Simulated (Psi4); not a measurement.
**U-wB97M-V/6-311++G(2d,2p) (sweep point 8) run of CH2FO (SMILES [O]CF)**

What is the energy change on altering one bond length of CH2FO at U-wB97M-V/6-311++G(2d,2p) (sweep point 8)? 

The results are computed with Psi4 1.11.

## 1. The molecule

CH2FO has 5 atoms, charge 0, and is taken as a doublet. As SMILES, `[O]CF`. Geometry: relaxed at PBE0-D4/def2-TZVP.

Bond lengths: O1–C2 1.303 Å, C2–F3 1.376 Å, C2–H4 1.109 Å, C2–H5 1.109 Å. Angles: O1–C2–F3 115.4°, O1–C2–H4 109.4°, O1–C2–H5 109.4°, F3–C2–H4 107.5°, F3–C2–H5 107.5°, H4–C2–H5 107.3°.

## 2. A single-point energy at U-wB97M-V/6-311++G(2d,2p) (sweep point 8)

File calc.dat:

```
memory 1.6 GB

molecule system {
  0 2
  O     -1.122700     0.202700     0.610000
  C     -0.009600    -0.012300    -0.033000
  F      1.105500    -0.174700     0.757200
  H     -0.112900    -0.924800    -0.655200
  H      0.189500     0.835500    -0.720300
  symmetry c1
}

set {
  basis                6-311++G(2d,2p)
  reference            uks
  puream               true
  scf_type             pk
  dft_radial_points    99
  dft_spherical_points 590
  maxiter              150
}

energy('wb97m-v')
print_variables()
```

Started as:

```
psi4 calc.dat calc.out -n 1
```

calc.out:

```text
[...]
  Running in c1 symmetry.
[...]
  Nuclear repulsion =   72.124732316924849
[...]
  Multiplicity = 2
[...]
  Nalpha       = 13
  Nbeta        = 12
[...]
    Number of basis functions: 101
[...]
   @UKS iter   1:  -214.19189382269417   -5.05448e-01   4.85244e-03 DIIS/ADIIS
[...]
   @UKS iter  10:  -214.30752331769133   -7.01530e-08   5.19148e-07 DIIS
[...]
   @S^2 Observed:                7.543876621E-01
[...]
    Orbital Energies [Eh]
    ---------------------
    Alpha Occupied:
       1A    -24.908356     2A    -19.416058     3A    -10.493317
       4A     -1.359279     5A     -1.212022     6A     -0.811649
       7A     -0.672539     8A     -0.656895     9A     -0.624634
      10A     -0.534097    11A     -0.512750    12A     -0.463912
      13A     -0.440722
    Alpha Virtual:
      14A      0.018019    15A      0.044202    16A      0.067409
      17A      0.068969    18A      0.121748    19A      0.140943
      20A      0.196645    21A      0.219878    22A      0.229916
      23A      0.234725    24A      0.247638    25A      0.273250
[...]
  @UKS Final Energy:  -214.30752331769133
   => Energetics <=
    Nuclear Repulsion Energy =             72.1247323169248489
    One-Electron Energy =                -437.9228638008094094
    Two-Electron Energy =                 169.5923452490960699
    DFT Exchange-Correlation Energy =     -18.2048137480241401
    Empirical Dispersion Energy =           0.0000000000000000
    VV10 Nonlocal Energy =                  0.1030766651212952
    Total Energy =                       -214.3075233176913343
[...]
 Multipole Moments:
 ------------------------------------------------------------------------------------
     Multipole            Electronic (a.u.)      Nuclear  (a.u.)        Total (a.u.)
 ------------------------------------------------------------------------------------
 L = 1.  Multiply by 2.5417464519 to convert [e a0] to [Debye]
 Dipole X            :          1.0407353           -1.0339204            0.0068149
 Dipole Y            :         -0.1215000            0.0880700           -0.0334300
 Dipole Z            :          1.5547024           -2.4280916           -0.8733893
 Magnitude           :                                                    0.8740554
[...]
```

Wall time 71 s (1 thread of AMD EPYC 9R14 (Zen 4), shared host); peak memory 0.83 GiB.

## 3. The distorted shape at the same level

File ch2fo.inp:

```
memory 1600 mb

molecule {
  0 2
  O     -1.345325     0.245701     0.738603
  C     -0.009600    -0.012300    -0.033000
  F      1.105500    -0.174700     0.757200
  H     -0.112900    -0.924800    -0.655200
  H      0.189500     0.835500    -0.720300
  symmetry c1
}

set basis 6-311++G(2d,2p)
set reference uks
set puream true
set scf_type pk
set dft_radial_points 99
set dft_spherical_points 590
set maxiter 150

e, wfn = energy("wb97m-v", return_wfn=True)
print_variables()
```

Started as:

```
psi4 ch2fo.inp ch2fo.out -n 1
```

ch2fo.out:

```text
[...]
  Running in c1 symmetry.
[...]
  Nuclear repulsion =   66.934803206343460
[...]
  Multiplicity = 2
[...]
  Nalpha       = 13
  Nbeta        = 12
[...]
    Number of basis functions: 101
[...]
   @UKS iter   1:  -214.17227032316885   -8.23764e-01   4.26038e-03 ADIIS/DIIS
[...]
   @UKS iter  10:  -214.27793954776550   -5.22222e-08   4.72904e-07 DIIS
[...]
   @S^2 Observed:                7.546697120E-01
[...]
    Orbital Energies [Eh]
    ---------------------
    Alpha Occupied:
       1A    -24.927241     2A    -19.426181     3A    -10.507243
       4A     -1.367521     5A     -1.133700     6A     -0.825839
       7A     -0.646193     8A     -0.644864     9A     -0.607143
      10A     -0.532453    11A     -0.503201    12A     -0.464536
      13A     -0.460075
    Alpha Virtual:
      14A      0.017529    15A      0.044669    16A      0.062792
      17A      0.066348    18A      0.124333    19A      0.140935
      20A      0.169717    21A      0.201429    22A      0.215494
      23A      0.229616    24A      0.234035    25A      0.245515
[...]
  @UKS Final Energy:  -214.27793954776550
   => Energetics <=
    Nuclear Repulsion Energy =             66.9348032063434601
    One-Electron Energy =                -427.6770682756338715
    Two-Electron Energy =                 164.4710618976278624
    DFT Exchange-Correlation Energy =     -18.1102368704199463
    Empirical Dispersion Energy =           0.0000000000000000
    VV10 Nonlocal Energy =                  0.1035004943169784
    Total Energy =                       -214.2779395477654987
[...]
 Multipole Moments:
 ------------------------------------------------------------------------------------
     Multipole            Electronic (a.u.)      Nuclear  (a.u.)        Total (a.u.)
 ------------------------------------------------------------------------------------
 L = 1.  Multiply by 2.5417464519 to convert [e a0] to [Debye]
 Dipole X            :          1.1412025           -0.9669544            0.1742481
 Dipole Y            :         -0.1368082            0.0751352           -0.0616729
 Dipole Z            :          1.6079303           -2.4667757           -0.8588453
 Magnitude           :                                                    0.8785108
[...]
```

Wall time 70 s (1 thread of AMD EPYC 9R14 (Zen 4), shared host); peak memory 0.82 GiB.

## 4. Outcome

Level: U-wB97M-V/6-311++G(2d,2p) (sweep point 8).

| quantity | value |
| --- | --- |
| first shape: total energy | -214.30752 Eh |
| first shape: dipole moment | 2.22 D |
| first shape: HOMO energy (highest over α and β) | -11.91 eV |
| first shape: LUMO energy (lowest over α and β) | -2.26 eV |
| first shape: ⟨S²⟩ | 0.754 |
| distorted shape: total energy | -214.27794 Eh |
| distorted shape: dipole moment | 2.23 D |
| distorted shape: HOMO energy (highest over α and β) | -11.67 eV |
| distorted shape: LUMO energy (lowest over α and β) | -1.96 eV |
| distorted shape: ⟨S²⟩ | 0.755 |
| energy change with the O1–C2 bond stretched from 1.303 to 1.564 Å | 0.805 eV |

In words: With the O1–C2 bond stretched from 1.303 to 1.564 Å the energy rises by 0.81 eV (18.6 kcal/mol). The first shape isn't relaxed at this level, so the change isn't measured from a minimum.
